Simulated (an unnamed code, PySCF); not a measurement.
Gas-phase reaction (SMILES): c1cncnc1 [pyrimidine] + 4 C (CH4) + 2 N (NH3) → C=C (C2H4) [ethene] + 2 C=N (CH3N) + CC (C2H6) + 2 CN (CH5N) [methanamine]; bond separation energy.

Each molecule is optimised on its own at B3LYP-D3(BJ)/def2-TZVP (unnamed code). Valence correlation only, unless marked. Spin-orbit coupling is left out. Non-relativistic. CBS(X,Y): correlation extrapolated as X^-3; Hartree-Fock from the larger set. The bracket is a focal-point correction in the basis named. Unstable Hartree-Fock reference: c1cncnc1. Thermal terms are rigid-rotor harmonic-oscillator values from B3LYP-D3(BJ) frequencies (unnamed code or PySCF) at 298.15 K and 1 atm. 1 Eh = 627.5095 kcal/mol.

| species | E, RI-MP2/CBS(cc-pVTZ,cc-pVQZ)+[CCSD(T)-MP2]/cc-pVTZ (unnamed code) (Eh) | E, wB97M-V/def2-TZVPD (unnamed code) (Eh) | H - E (Eh) | G - E (Eh) |
|---|---|---|---|---|
| c1cncnc1 | -263.99244 | -264.32799 | 0.08203 | 0.05021 |
| C (CH4) | -40.46125 | -40.49098 | 0.04840 | 0.02728 |
| C=C (C2H4) | -78.47961 | -78.56640 | 0.05494 | 0.03009 |
| C=N (CH3N) | -94.52169 | -94.62315 | 0.04365 | 0.01788 |
| CC (C2H6) | -79.71807 | -79.79204 | 0.07887 | 0.05302 |
| CN (CH5N) | -95.75026 | -95.83871 | 0.06816 | 0.04085 |
| N (NH3) | -56.50668 | -56.55014 | 0.03799 | 0.01614 |

Problem. Work out ΔE and ΔH, ΔG, ΔS and the equilibrium constant at 298.15 K at the first level, then ΔH at the second.

Solution. 
1. ΔE = [(-78.47961) + 2×(-94.52169) + (-79.71807) + 2×(-95.75026)] - [(-263.99244) + 4×(-40.46125) + 2×(-56.50668)] = 0.10922 Eh = 68.5 kcal/mol at RI-MP2/CBS(cc-pVTZ,cc-pVQZ)+[CCSD(T)-MP2]/cc-pVTZ.
2. The terms H - E add up to 0.00582 Eh, so ΔH = (0.10922 + (0.00582))×627.5095 = 72.2 kcal/mol.
3. The terms G - E add up to 0.00896 Eh, so ΔG = 74.2 kcal/mol, and ΔS = (0.00582 - (0.00896))×627509.5/298.15 = -6.6 cal/(mol K).
4. log10 K = -ΔG/(RT ln 10) = -54.4, with RT ln 10 = 1.3642 kcal/mol.
5. At wB97M-V/def2-TZVPD the same steps give ΔE = 69.0 and ΔH = 72.7 kcal/mol, a shift of +0.5 from the first level.
6. Tabulated enthalpies of formation (c1cncnc1 46.8 kcal/mol, CRC Handbook; C (CH4) -17.8 kcal/mol, ATcT 1.112; C=C (C2H4) 12.6 kcal/mol, ATcT 1.112; C=N (CH3N) 21.2 kcal/mol, ATcT 1.112; CC (C2H6) -20.0 kcal/mol, ATcT 1.112; CN (CH5N) -5.0 kcal/mol, ATcT 1.112; N (NH3) -10.9 kcal/mol, ATcT 1.112) give ΔH = 71.2, so the errors are +1.0 and +1.5 kcal/mol; the tables hold anharmonic motion, scalar relativity, which both levels lack, and core correlation, which the frozen-core level lacks. G2/97 and CRC values are older and not checked against later work.
